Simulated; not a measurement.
The input, for the program:

```yaml
crystal:
  periodic: [false, false, false]
  atoms:
    - {symbol: Ti, position_ang: [0.000000, 0.000000, 0.000000]}
    - {symbol: N, position_ang: [0.000000, 0.000000, 1.607000]}
basis:
  gaussian: {orbitals: def2-SVP}
total_charge: 1
magnetization: {spin_polarized: false, initial_magnetization: 2}
correlation: {method: sc_nevpt2, electrons: outside_noble_gas, active_space: {window: {electrons: 4, orbitals: 4}}}
```

```sh
$ dft run in.yaml --threads 1 --pin off --events-out ev --progress --plain --max-ram 2816MiB --backend cpu
```

Problem. Roughly how long does this take on 1 thread of AMD EPYC 7R13, shared host, and how much host memory?

Solution. 9 s wall and 0.14 GiB.

```
492 factors; integrals over basis functions are off by at most 1.2e-3 eV
mean field evaluation 1: about -24535.5696 eV, gradient 7.1e1 eV
mean field evaluation 2: about -24535.6739 eV, gradient 7.1e1 eV
mean field evaluation 4: about -24551.2273 eV, gradient 1.4e1 eV
mean field evaluation 8: about -24552.1542 eV, gradient 1.5e0 eV
mean field evaluation 16: about -24552.2400 eV, gradient 5.2e-2 eV
mean field evaluation 32: about -24547.3079 eV, gradient 3.6e1 eV
mean field evaluation 64: about -24553.7813 eV, gradient 2.4e-4 eV
mean field evaluation 96: about -24554.0368 eV, gradient 1.8e-1 eV
mean field evaluation 128: about -24551.2759 eV, gradient 8.1e-1 eV
mean field evaluation 160: about -24554.0171 eV, gradient 1.9e0 eV
mean field evaluation 192: about -24553.7813 eV, gradient 5.5e-5 eV
mean field evaluation 224: about -24549.4840 eV, gradient 3.0e1 eV
mean field evaluation 256: about -24551.2398 eV, gradient 1.3e0 eV
mean field evaluation 288: about -24552.2389 eV, gradient 2.3e-1 eV
mean field -24554.03791878 eV, -902.3442501906 hartree, gradient 2.9e-6 eV, S^2 2.000000; 16 other end points of the search recorded, 0 dependent functions left out
reference -24554.03791878 eV, -902.3442501906 hartree; 15, 13 occupied and 30, 32 virtual orbitals, 492 factors
state -24555.16323574 eV, -902.3856048259 hartree
state -24555.16323574 eV, -902.3856048259 hartree; corrected -24560.03224249 eV, -902.5645375236 hartree
Total energy: -24560.03224249 eV, -902.5645375236 hartree
```

Natural occupations: 1.8272 1.0038 0.9962 0.1728.
